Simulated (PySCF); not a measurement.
# C₅H₉F: runs on many settings, part 2 of 2

PySCF 2.14.0. Atoms count from 0.

### 4 Shielding tensors: X3LYP/ANO-RCC-VDZP

The job: settings as JSON, then the geometry in Å.

```
{"job": {"kind": "nmr", "xc": "X3LYP", "basis": "ANO-RCC-VDZP", "pop": true, "scf": {"conv": 0.001, "max_cycle": 91}}, "charge": 0, "multiplicity": 1}
C      2.512643     0.263963    -0.346592
C      1.183996    -0.375062    -0.130406
C      0.140262     0.229041     0.411108
C     -1.201029    -0.406577     0.627926
C     -2.273384     0.209923    -0.266314
F     -1.142885    -1.765610     0.370652
H      2.501323     1.306515    -0.038233
H      2.789999     0.207665    -1.398599
H      3.276930    -0.264184     0.222823
H      1.102359    -1.408746    -0.438608
H      0.191806     1.260720     0.731885
H     -1.491963    -0.321866     1.685839
H     -2.367659     1.270508    -0.051915
H     -3.229937    -0.277012    -0.091561
H     -1.996873     0.078712    -1.309915
```

Method: GIAO X3LYP/ANO-RCC-VDZP NMR shielding, non-relativistic, gas phase.

Standard output:

```text
final grid: 115992 points
cycle   1  E = -295.6607277918  dE =  5.297e-01  |g| = 5.924e-01  |ddm| = 5.118e+00
cycle   2  E = -295.6060208909  dE =  5.471e-02  |g| = 8.243e-01  |ddm| = 1.160e+00
cycle   3  E = -295.7366571124  dE = -1.306e-01  |g| = 1.139e-01  |ddm| = 6.733e-01
cycle   4  E = -295.7392037404  dE = -2.547e-03  |g| = 3.474e-02  |ddm| = 1.265e-01
cycle   5  E = -295.7394579807  dE = -2.542e-04  |g| = 1.244e-02  |ddm| = 4.213e-02
converged SCF energy = -295.7394579807

GIAO shielding tensors (ppm)
atom      isotropic    diamagn.    paramagn.     s11        s22        s33       span
  0 C      166.457     239.042     -72.585    156.621    157.428    185.321     28.700
  1 C       59.700     248.907    -189.207    -47.021     53.661    172.461    219.482
  2 C       53.190     252.310    -199.121    -50.654     78.557    131.666    182.320
  3 C       94.263     238.784    -144.521     61.457     78.280    143.051     81.594
  4 C      161.538     239.560     -78.022    147.832    152.795    183.987     36.155
  5 F      389.480     473.260     -83.780    357.743    381.727    428.970     71.227
  6 H       30.121      30.720      -0.599     26.661     29.794     33.910      7.250
  7 H       29.971      28.890       1.080     26.349     28.073     35.490      9.142
  8 H       29.934      27.882       2.052     26.265     27.900     35.638      9.373
  9 H       25.449      33.851      -8.403     22.479     23.601     30.267      7.788
 10 H       26.091      35.187      -9.096     23.386     25.858     29.029      5.643
 11 H       26.616      29.662      -3.046     24.238     25.903     29.706      5.468
 12 H       30.781      30.229       0.552     27.116     29.118     36.109      8.993
 13 H       30.255      27.972       2.283     26.783     27.989     35.993      9.210
 14 H       30.835      31.203      -0.368     28.024     29.877     34.604      6.580
```

It took 24 s on 1 thread, shared host.

The run ended normally, but its values are not to be used for the molecule: the SCF threshold of 0.001 Eh is far too loose.

### 5 TDDFT and polarisability: PBE0/STO-3G

Settings changed since step 4:

```diff
@@ -1,2 +1,2 @@
-{"job": {"kind": "nmr", "xc": "X3LYP", "basis": "ANO-RCC-VDZP", "pop": true, "scf": {"conv": 0.001, "max_cycle": 91}}, "charge": 0, "multiplicity": 1}
+{"job": {"kind": "uv", "xc": "PBE0", "basis": "STO-3G", "nstates": 1, "ntriplets": 2, "tda": true, "scf": {"guess": "atom"}}, "charge": 0, "multiplicity": 1}
 C      2.512643     0.263963    -0.346592
```

With the program's defaults for keys left out, this is: TDA PBE0/STO-3G, vertical, gas phase, core orbitals frozen in the response.

Standard output:

```text
final grid: 115992 points
cycle   1  E = -291.6296202569  dE = -6.606e-01  |g| = 2.787e-01  |ddm| = 5.122e+00
cycle   2  E = -291.6337607884  dE = -4.141e-03  |g| = 2.786e-01  |ddm| = 7.319e-01
cycle   3  E = -291.6561629283  dE = -2.240e-02  |g| = 3.673e-02  |ddm| = 3.575e-01
cycle   4  E = -291.6563826264  dE = -2.197e-04  |g| = 2.507e-02  |ddm| = 7.279e-02
cycle   5  E = -291.6565724546  dE = -1.898e-04  |g| = 1.156e-03  |ddm| = 3.037e-02
cycle   6  E = -291.6565728605  dE = -4.058e-07  |g| = 2.714e-04  |ddm| = 1.925e-03
cycle   7  E = -291.6565728827  dE = -2.223e-08  |g| = 3.684e-05  |ddm| = 3.784e-04
cycle   8  E = -291.6565728832  dE = -4.604e-10  |g| = 6.022e-06  |ddm| = 6.305e-05
converged SCF energy = -291.6565728832

Static polarisability (au): isotropic 28.658, principal 18.462 26.397 41.115

Singlet excitations
state   eV       nm        f      main configurations
  1   7.3445    168.8   0.00295   H-1->L 0.95

Triplet excitations (Tamm-Dancoff, eV): 4.9488 7.1421
```

Wall time 3 s (1 thread, shared host).

The orbitals next to the gap, with their largest atomic shares:

```tsv
orbital	eV	atoms
HOMO−3	-8.36	F5 17 %, C1 15 %, C3 12 %
HOMO−2	-5.63	C2 39 %, C1 33 %, F5 20 %
HOMO−1	-5.03	F5 85 %, C2 7 %
HOMO	-4.87	F5 67 %, C1 9 %, H11 7 %
LUMO	3.76	C1 46 %, C2 45 %
LUMO+1	8.62	C3 40 %, F5 27 %, H10 7 %
LUMO+2	10.71	C3 22 %, C2 16 %, H9 12 %
```

With each of the 1 states as a Gaussian band of 0.4 eV half-width at 1/e, the curve within the window shown has maxima at 169 nm (ε 120) L/(mol cm). Beyond the last state computed it falls off for lack of states. The curve at chosen wavelengths:

```tsv
nm	ε (L/mol/cm)
162	68
163	80
164	91
165	102
166	110
167	116
168	119
169	119
170	117
171	112
172	105
173	96
174	87
175	76
176	66
177	56
178	47
179	39
180	31
181	25
182	19
183	15
```

Ground-state properties from the same run:

```tsv
property	computed
dipole moment (D)	0.95
polarisability (Å³)	4.25
HOMO–LUMO gap (eV)	8.63
−ε(HOMO) (eV)	4.87
```

### 6 NMR shieldings: WP04/MINI

Settings changed since step 5:

```diff
@@ -1,2 +1,2 @@
-{"job": {"kind": "uv", "xc": "PBE0", "basis": "STO-3G", "nstates": 1, "ntriplets": 2, "tda": true, "scf": {"guess": "atom"}}, "charge": 0, "multiplicity": 1}
+{"job": {"kind": "nmr", "xc": "WP04", "basis": "MINI", "pop": false}, "charge": 0, "multiplicity": 1}
 C      2.512643     0.263963    -0.346592
```

With the program's defaults for keys left out, this is: GIAO WP04/MINI NMR shielding, non-relativistic, gas phase.

Standard output:

```text
coarse grid: 12096 points
cycle   1  E = -300.0007308738  dE =  7.301e-01  |g| = 3.772e-01  |ddm| = 5.491e+00
cycle   2  E = -299.9969280799  dE =  3.803e-03  |g| = 4.293e-01  |ddm| = 1.407e+00
cycle   3  E = -300.0555709149  dE = -5.864e-02  |g| = 8.186e-02  |ddm| = 7.369e-01
cycle   4  E = -300.0577492459  dE = -2.178e-03  |g| = 2.314e-02  |ddm| = 1.620e-01
cycle   5  E = -300.0579253010  dE = -1.761e-04  |g| = 4.973e-03  |ddm| = 4.313e-02
cycle   6  E = -300.0579340680  dE = -8.767e-06  |g| = 7.031e-04  |ddm| = 9.525e-03
final grid: 115992 points
cycle   7  E = -300.0900125929  dE = -1.017e-05  |g| = 2.910e-03  |ddm| = 1.635e-02
cycle   8  E = -300.0900127714  dE = -1.785e-07  |g| = 2.862e-03  |ddm| = 1.040e-02
cycle   9  E = -300.0900155160  dE = -2.745e-06  |g| = 6.170e-04  |ddm| = 5.380e-03
cycle  10  E = -300.0900156443  dE = -1.283e-07  |g| = 9.548e-05  |ddm| = 1.060e-03
cycle  11  E = -300.0900156476  dE = -3.259e-09  |g| = 1.618e-05  |ddm| = 1.927e-04
cycle  12  E = -300.0900156477  dE = -9.049e-11  |g| = 3.512e-06  |ddm| = 3.199e-05
converged SCF energy = -300.0900156477

GIAO shielding tensors (ppm)
atom      isotropic    diamagn.    paramagn.     s11        s22        s33       span
  0 C      185.700     239.696     -53.996    172.230    188.083    196.787     24.556
  1 C      109.947     243.239    -133.292     34.561     96.430    198.849    164.288
  2 C      106.644     243.094    -136.451     33.453    111.036    175.442    141.989
  3 C      146.239     233.418     -87.179    127.067    136.367    175.284     48.217
  4 C      186.725     240.237     -53.512    179.734    181.022    199.419     19.684
  5 F      432.864     459.476     -26.611    368.745    454.631    475.217    106.472
  6 H       28.372      25.036       3.336     23.090     27.869     34.157     11.067
  7 H       28.466      25.497       2.969     23.572     25.986     35.840     12.268
  8 H       28.428      26.615       1.813     23.483     25.784     36.015     12.532
  9 H       24.141      25.763      -1.621     19.922     24.015     28.487      8.565
 10 H       24.787      26.415      -1.628     21.197     25.342     27.822      6.625
 11 H       25.585      25.941      -0.357     22.307     22.701     31.747      9.441
 12 H       29.052      25.335       3.717     23.625     27.109     36.421     12.795
 13 H       28.433      28.294       0.139     23.003     25.668     36.628     13.625
 14 H       28.801      23.227       5.573     23.838     27.416     35.149     11.312
```

Run time: 3.2 s. Hardware: 1 thread, shared host.

Shifts follow as δ = σ(reference) − σ, with reference shieldings (ppm) from runs at the same level and on the same kind of geometry: 1H TMS 30.43, 13C TMS 209.8, 19F CFCl3 210.1. The references are single molecules in the gas phase, so shifts against H2O, NH3, PH3, H3PO4 or CFCl3 are not on the usual liquid scales and can be off by tens of ppm. Atoms listed in one row are averaged.

```tsv
atoms	environment	σ (ppm)	δ (ppm)
C2	alkene CH	106.6	103.1
C1	alkene CH	109.9	99.8
C3	allylic sp3 CH bonded to F	146.2	63.5
C0	allylic methyl carbon	185.7	24.1
C4	methyl carbon	186.7	23.1
H9	hydrogen on an alkene CH	24.14	6.29
H10	hydrogen on an alkene CH	24.79	5.64
H11	hydrogen on an allylic sp3 CH bonded to F	25.58	4.84
H6, H7, H8	hydrogen on an allylic methyl carbon	28.42	2.01
H12, H13, H14	hydrogen on a methyl carbon	28.76	1.67
F5	fluorine on an sp3 carbon	432.9	-222.8
```

### 7 What came out

The summary covers parts 1 to 2.

| quantity | value |
| --- | --- |
| largest coupling of the table (KT3/STO-3G) | 1J(C,F) C3–F5, -204.8 Hz |
| lowest singlet (PBE0/STO-3G) | 7.34 eV (169 nm), f = 0.003 |
| lowest triplet | 4.95 eV |
| 13C shifts against TMS (WP04/MINI) | 103.1, 99.8, 63.5, 24.1, 23.1 ppm |
| 1H shifts against TMS (WP04/MINI, means over atoms taken as alike) | 6.29, 5.64, 4.84, 2.01, 1.67 ppm |
| 19F shifts against CFCl3 (WP04/MINI) | -222.8 ppm |
| property runs in this session | 5, of which 0 failed and 5 gave unsound results |

A minimal basis gives no usable values, so read them as a test of settings alone. Of the pairs tabulated at KT3/STO-3G, C3–F5 couples most strongly (-204.8 Hz; Fermi contact -200.7 Hz). Couplings across rotatable bonds belong to this one conformer; where others are populated, the observed values are averages. The lowest singlet, at 7.34 eV, is HOMO−1→LUMO 0.95 and is weak. The lowest triplet lies 2.40 eV below the lowest singlet. States above −ε(HOMO) lie where TDDFT describes them poorly and they hang on the basis; the brightest is among them. The basis of PBE0/STO-3G has no diffuse functions, so Rydberg states are missing and the high states are unreliable. At WP04/MINI: The largest span, 164 ppm, is at C1, where the paramagnetic term is -133 ppm. Couplings from bases without tight functions are rough.
